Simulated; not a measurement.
**Zinc-blende GaN (metastable phase): elastic constant C12 by level of theory**

No measured value is used here.

| level (code) | value (GPa) | cell (Å³/atom) |
|---|---|---|
| LDA | 159 | 11.05 |
| PBE | (withheld) | 11.76 |
| PBEsol | 147 | 11.38 |
| r²SCAN | 153 | 11.37 |
| HSE06 | 154 | 11.37 |

Task: What belongs in the gaps?

Result: 
- PBE, value (GPa): 131

Each level is taken at its own relaxed cell. Cutoffs and k meshes differ between the levels. The program's density-functional and Hartree–Fock values are scalar-relativistic unless marked +SOC, with PAW data made under PBE.
